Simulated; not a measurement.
# AlClHS: ladder of basis sets

How does the energy of AlClHS converge with the basis? The task is a ladder of basis sets, for AlClHS.

Computed with the Python package of the program. The levels of theory stand in the script.

### 1 The system

Bond lengths: S1–Al2 2.247 Å, Al2–Cl3 2.186 Å, S1–H4 1.425 Å. Angles: S1–Al2–Cl3 118.7°, Al2–S1–H4 94.5°.

The script holds or builds the structure itself.

### 2 The code

alclhs_basis.py reads:

```python
"""Basis-set convergence for AlClHS."""

import dft as az

GEOMETRY = """
S     0.05430    1.11750   -0.96130
Al   -0.82630   -0.67290    0.07300
Cl    0.49640   -2.32550    0.62080
H     0.33110    1.82060    0.24730
"""

geometry = az.Crystal.molecule()
for line in GEOMETRY.strip().splitlines():
    symbol, *xyz = line.split()
    geometry = geometry.atom(symbol, [float(v) for v in xyz])

model = geometry.calculation()
model = model.functional("b3lyp")
model = model.spin("collinear", total=1)

energies = {}
for basis in ["cc-pVDZ", "cc-pVTZ"]:
    r = model.basis(gaussian=basis).run(threads=1, backend="cpu").report
    size = r["n_frozen"] + r["n_occupied"][0] + r["n_virtual"][0]
    energies[basis] = (r["reference_energy_ev"] / 27.211386246, r["free_energy_ev"] / 27.211386246)
    print(f"{basis:14s} {size:4d} orbitals  reference {energies[basis][0]:14.6f} Ha  total {energies[basis][1]:14.6f} Ha")

last = energies["cc-pVTZ"][1]
for basis, (_, total) in energies.items():
    print(f"{basis:14s} lies {27.211386 * (total - last):9.4f} eV above cc-pVTZ")
```

### 3 The input behind the calls

The package turns the script's settings into the engine's input (first run):

```yaml
crystal:
  periodic: [false, false, false]
  atoms:
    - { symbol: S, position_ang: [0.0543, 1.1175, -0.9613] }
    - { symbol: Al, position_ang: [-0.8263, -0.6729, 0.073] }
    - { symbol: Cl, position_ang: [0.4964, -2.3255, 0.6208] }
    - { symbol: H, position_ang: [0.3311, 1.8206, 0.2473] }
basis:
  gaussian:
    orbitals: cc-pVDZ
hamiltonian:
  xc: b3lyp
magnetization:
  spin_polarized: true
  initial_magnetization: 1.0
```

### 4 Launch

The run is started by

```
$ python alclhs_basis.py
```

Output:

```text
cc-pVDZ          59 orbitals  reference   -1101.543321 Ha  total   -1101.543321 Ha
cc-pVTZ         116 orbitals  reference   -1101.590000 Ha  total   -1101.590000 Ha
cc-pVDZ        lies    1.2702 eV above cc-pVTZ
cc-pVTZ        lies    0.0000 eV above cc-pVTZ
```

It took 6.8 s on 1 thread of Arm Neoverse V2, shared host; peak memory 0.34 GiB.

### 5 What changed from run to run

The engine's inputs for the other runs:

Run 2, against run 1:

```diff
@@ -10 +10 @@
-    orbitals: cc-pVDZ
+    orbitals: cc-pVTZ
```

### 6 The runs side by side

One row for each of the 2 runs:

```tsv
run	basis	energy (eV)	<S²>	SCF cycles	CPU time (s)
1	cc-pVDZ	-29974.5208	0.75	18	2.5
2	cc-pVTZ	-29975.7910	0.75	17	4
```

### 7 Results

```
     quantity  value
runs compared      2
```

Against cc-pVDZ: cc-pVTZ -46.7 mHa. The last step alone is -46.68 mHa. From the first set to the last the time grows from 2.5 to 4.0 s. Caveats:
- The drop along the ladder measures the basis error, and is no property of the molecule.
- The geometry is a force-field or estimated start, not a minimum of this method, and the last set is no limit. Much of the fall in a total is atomic energy, which cancels in bond and reaction energies.
- The species is open-shell (spin multiplicity 2).
- b3lyp holds the VWN-RPA fit, as in Gaussian; the form of ORCA and Turbomole is b3lyp5.
- For Al to Cl the sets with a tight d function, cc-pV(X+d)Z, are usual.
